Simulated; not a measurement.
**Molecular dynamics of BH3O**

input.yaml

```yaml
crystal:
  periodic: [false, false, false]
  atoms:
    - { symbol: B, position_ang: [-0.017595, -0.024079, 0.01014] }
    - { symbol: O, position_ang: [-0.001972, -0.108706, 1.350223] }
    - { symbol: H, position_ang: [-0.878645, -0.175452, 1.746856] }
    - { symbol: H, position_ang: [1.051441, 0.061205, -0.538637] }
    - { symbol: H, position_ang: [-1.062729, -0.034369, -0.601483] }
basis:
  gaussian: { orbitals: def2-SVP }
hamiltonian:
  xc: cam_b3lyp
md:
  timestep: 1.0
  n_steps: 150
  ensemble: nvt_nose_hoover
  temperature: 500.0
  initial_velocities: maxwell_boltzmann
  seed: 419388
  nose_hoover: { tau: 100.0, chain_length: 1 }
```

Run as:

```bash
$ dft run input.yaml --threads 1 --pin off --max-ram 2048MiB --backend cpu --events-out ev --progress --plain --runs-dir out
```

It starts from a relaxed structure.

Output, in part (one step line in 3, the closing report, with atoms numbered from 0):

```
md step     0: t =     0.00 fs  T =   500.0 K  F+E_penalty+E_count = -2769.68590680 eV  E_kin = 0.193890 eV  conserved = -2769.49201680 eV  (21 SCF iters)
md step     3: t =     3.00 fs  T =   147.3 K  F+E_penalty+E_count = -2769.54090882 eV  E_kin = 0.057128 eV  conserved = -2769.48379659 eV  (22 SCF iters)
md step     6: t =     6.00 fs  T =   337.4 K  F+E_penalty+E_count = -2769.62064942 eV  E_kin = 0.130852 eV  conserved = -2769.48992212 eV  (22 SCF iters)
md step     9: t =     9.00 fs  T =    57.1 K  F+E_penalty+E_count = -2769.50618510 eV  E_kin = 0.022161 eV  conserved = -2769.48431413 eV  (22 SCF iters)
md step    12: t =    12.00 fs  T =   329.2 K  F+E_penalty+E_count = -2769.61815480 eV  E_kin = 0.127648 eV  conserved = -2769.49099274 eV  (23 SCF iters)
md step    15: t =    15.00 fs  T =   117.7 K  F+E_penalty+E_count = -2769.52879848 eV  E_kin = 0.045649 eV  conserved = -2769.48406711 eV  (22 SCF iters)
md step    18: t =    18.00 fs  T =   367.1 K  F+E_penalty+E_count = -2769.63060028 eV  E_kin = 0.142362 eV  conserved = -2769.48956964 eV  (22 SCF iters)
md step    21: t =    21.00 fs  T =   241.6 K  F+E_penalty+E_count = -2769.57759972 eV  E_kin = 0.093681 eV  conserved = -2769.48608657 eV  (22 SCF iters)
md step    24: t =    24.00 fs  T =   383.8 K  F+E_penalty+E_count = -2769.63560602 eV  E_kin = 0.148832 eV  conserved = -2769.48958783 eV  (23 SCF iters)
md step    27: t =    27.00 fs  T =   185.7 K  F+E_penalty+E_count = -2769.55360783 eV  E_kin = 0.072027 eV  conserved = -2769.48542633 eV  (22 SCF iters)
md step    30: t =    30.00 fs  T =   250.3 K  F+E_penalty+E_count = -2769.58144435 eV  E_kin = 0.097079 eV  conserved = -2769.48867509 eV  (23 SCF iters)
md step    33: t =    33.00 fs  T =   169.8 K  F+E_penalty+E_count = -2769.54764850 eV  E_kin = 0.065850 eV  conserved = -2769.48710861 eV  (23 SCF iters)
md step    36: t =    36.00 fs  T =   228.7 K  F+E_penalty+E_count = -2769.57044883 eV  E_kin = 0.088704 eV  conserved = -2769.48752544 eV  (22 SCF iters)
md step    39: t =    39.00 fs  T =   285.1 K  F+E_penalty+E_count = -2769.59079068 eV  E_kin = 0.110557 eV  conserved = -2769.48752829 eV  (23 SCF iters)
md step    42: t =    42.00 fs  T =   308.9 K  F+E_penalty+E_count = -2769.59868527 eV  E_kin = 0.119792 eV  conserved = -2769.48720133 eV  (24 SCF iters)
md step    45: t =    45.00 fs  T =   373.2 K  F+E_penalty+E_count = -2769.62308528 eV  E_kin = 0.144711 eV  conserved = -2769.48879893 eV  (23 SCF iters)
md step    48: t =    48.00 fs  T =   207.1 K  F+E_penalty+E_count = -2769.55436985 eV  E_kin = 0.080295 eV  conserved = -2769.48562175 eV  (22 SCF iters)
md step    51: t =    51.00 fs  T =   296.4 K  F+E_penalty+E_count = -2769.59091931 eV  E_kin = 0.114922 eV  conserved = -2769.48936704 eV  (24 SCF iters)
md step    54: t =    54.00 fs  T =    94.3 K  F+E_penalty+E_count = -2769.50701298 eV  E_kin = 0.036560 eV  conserved = -2769.48449259 eV  (24 SCF iters)
md step    57: t =    57.00 fs  T =   346.3 K  F+E_penalty+E_count = -2769.60826298 eV  E_kin = 0.134285 eV  conserved = -2769.48985803 eV  (23 SCF iters)
md step    60: t =    60.00 fs  T =   159.3 K  F+E_penalty+E_count = -2769.52860288 eV  E_kin = 0.061768 eV  conserved = -2769.48402177 eV  (23 SCF iters)
md step    63: t =    63.00 fs  T =   471.3 K  F+E_penalty+E_count = -2769.65349512 eV  E_kin = 0.182747 eV  conserved = -2769.49051899 eV  (24 SCF iters)
md step    66: t =    66.00 fs  T =   184.4 K  F+E_penalty+E_count = -2769.53237267 eV  E_kin = 0.071495 eV  conserved = -2769.48278232 eV  (23 SCF iters)
md step    69: t =    69.00 fs  T =   469.9 K  F+E_penalty+E_count = -2769.64862581 eV  E_kin = 0.182219 eV  conserved = -2769.49105203 eV  (24 SCF iters)
md step    72: t =    72.00 fs  T =    86.4 K  F+E_penalty+E_count = -2769.48957843 eV  E_kin = 0.033510 eV  conserved = -2769.48270096 eV  (22 SCF iters)
md step    75: t =    75.00 fs  T =   368.5 K  F+E_penalty+E_count = -2769.60481580 eV  E_kin = 0.142909 eV  conserved = -2769.49046841 eV  (22 SCF iters)
md step    78: t =    78.00 fs  T =    41.3 K  F+E_penalty+E_count = -2769.46754013 eV  E_kin = 0.016026 eV  conserved = -2769.48184157 eV  (23 SCF iters)
md step    81: t =    81.00 fs  T =   477.3 K  F+E_penalty+E_count = -2769.64398761 eV  E_kin = 0.185069 eV  conserved = -2769.49140261 eV  (24 SCF iters)
md step    84: t =    84.00 fs  T =   202.9 K  F+E_penalty+E_count = -2769.52520128 eV  E_kin = 0.078669 eV  conserved = -2769.48238153 eV  (24 SCF iters)
md step    87: t =    87.00 fs  T =   519.2 K  F+E_penalty+E_count = -2769.65234879 eV  E_kin = 0.201322 eV  conserved = -2769.49008093 eV  (24 SCF iters)
md step    90: t =    90.00 fs  T =   179.5 K  F+E_penalty+E_count = -2769.50981475 eV  E_kin = 0.069589 eV  conserved = -2769.48310269 eV  (22 SCF iters)
md step    93: t =    93.00 fs  T =   411.2 K  F+E_penalty+E_count = -2769.60428135 eV  E_kin = 0.159449 eV  conserved = -2769.48991756 eV  (22 SCF iters)
md step    96: t =    96.00 fs  T =   129.4 K  F+E_penalty+E_count = -2769.48437349 eV  E_kin = 0.050160 eV  conserved = -2769.48279058 eV  (22 SCF iters)
md step    99: t =    99.00 fs  T =   347.2 K  F+E_penalty+E_count = -2769.57306431 eV  E_kin = 0.134648 eV  conserved = -2769.48874269 eV  (23 SCF iters)
md step   102: t =   102.00 fs  T =   211.7 K  F+E_penalty+E_count = -2769.51268294 eV  E_kin = 0.082106 eV  conserved = -2769.48471583 eV  (24 SCF iters)
md step   105: t =   105.00 fs  T =   416.8 K  F+E_penalty+E_count = -2769.59252201 eV  E_kin = 0.161636 eV  conserved = -2769.48738178 eV  (24 SCF iters)
md step   108: t =   108.00 fs  T =   398.5 K  F+E_penalty+E_count = -2769.57712890 eV  E_kin = 0.154541 eV  conserved = -2769.48498981 eV  (24 SCF iters)
md step   111: t =   111.00 fs  T =   442.0 K  F+E_penalty+E_count = -2769.59301870 eV  E_kin = 0.171413 eV  conserved = -2769.48776044 eV  (23 SCF iters)
md step   114: t =   114.00 fs  T =   318.3 K  F+E_penalty+E_count = -2769.53810978 eV  E_kin = 0.123417 eV  conserved = -2769.48620541 eV  (24 SCF iters)
md step   117: t =   117.00 fs  T =   199.1 K  F+E_penalty+E_count = -2769.48770513 eV  E_kin = 0.077204 eV  conserved = -2769.48385474 eV  (23 SCF iters)
md step   120: t =   120.00 fs  T =   317.7 K  F+E_penalty+E_count = -2769.53299194 eV  E_kin = 0.123207 eV  conserved = -2769.48759057 eV  (23 SCF iters)
md step   123: t =   123.00 fs  T =   276.9 K  F+E_penalty+E_count = -2769.51282260 eV  E_kin = 0.107392 eV  conserved = -2769.48542206 eV  (23 SCF iters)
md step   126: t =   126.00 fs  T =   503.7 K  F+E_penalty+E_count = -2769.59670009 eV  E_kin = 0.195313 eV  conserved = -2769.48750656 eV  (24 SCF iters)
md step   129: t =   129.00 fs  T =   310.7 K  F+E_penalty+E_count = -2769.51126858 eV  E_kin = 0.120477 eV  conserved = -2769.48119043 eV  (24 SCF iters)
md step   132: t =   132.00 fs  T =   637.0 K  F+E_penalty+E_count = -2769.64030852 eV  E_kin = 0.247014 eV  conserved = -2769.49097742 eV  (24 SCF iters)
md step   135: t =   135.00 fs  T =   201.8 K  F+E_penalty+E_count = -2769.45790892 eV  E_kin = 0.078238 eV  conserved = -2769.48157348 eV  (24 SCF iters)
md step   138: t =   138.00 fs  T =   454.8 K  F+E_penalty+E_count = -2769.55675910 eV  E_kin = 0.176344 eV  conserved = -2769.48760315 eV  (23 SCF iters)
md step   141: t =   141.00 fs  T =    86.0 K  F+E_penalty+E_count = -2769.40215200 eV  E_kin = 0.033337 eV  conserved = -2769.47909583 eV  (23 SCF iters)
md step   144: t =   144.00 fs  T =   601.3 K  F+E_penalty+E_count = -2769.60924465 eV  E_kin = 0.233180 eV  conserved = -2769.49128881 eV  (24 SCF iters)
md step   147: t =   147.00 fs  T =   183.0 K  F+E_penalty+E_count = -2769.42814792 eV  E_kin = 0.070954 eV  conserved = -2769.47758353 eV  (23 SCF iters)
md step   150: t =   150.00 fs  T =   706.1 K  F+E_penalty+E_count = -2769.63536735 eV  E_kin = 0.273810 eV  conserved = -2769.48869913 eV  (22 SCF iters)
Total energy: -2769.63545548 eV, -101.7822256625 hartree
Atom 0 at    -0.021777    -0.029414    -0.001667 Å, force     0.393084     0.486593     0.426511 eV/Å
Atom 1 at     0.000493    -0.108124     1.363741 Å, force     0.450264    -0.096960    -1.514254 eV/Å
Atom 2 at    -0.877743    -0.216916     1.712846 Å, force    -0.673318    -0.004659     0.442768 eV/Å
Atom 3 at     1.073342     0.086055    -0.559356 Å, force    -0.573202    -0.167418     0.287929 eV/Å
Atom 4 at    -1.079810     0.030226    -0.634685 Å, force     0.403173    -0.217555     0.357046 eV/Å
Dipole moment:    -0.329840    -0.054710     0.128780 e Å
```

The run went to its last step. The conserved energy stayed within 2.9 meV per atom of its start (net change 0.66 meV per atom), so the integration is sound. The mean temperature of the second half is 32 % below the set value. A run of 0.15 ps of so small a system gives no equilibrium averages.

The same pairs are bonded in the first frame and the last. Pairs count as bonded within 1.25 times the sum of covalent radii (0.12 Å more for H–H).

Last frame:

```xyz
5
Properties=species:S:1:pos:R:3
B -0.022 -0.029 -0.002
O 0.001 -0.108 1.364
H -0.878 -0.217 1.713
H 1.073 0.086 -0.559
H -1.080 0.030 -0.635
```

Run time: 91 s on 1 thread of Arm Neoverse V2, on a shared host, peak memory 0.082 GiB.
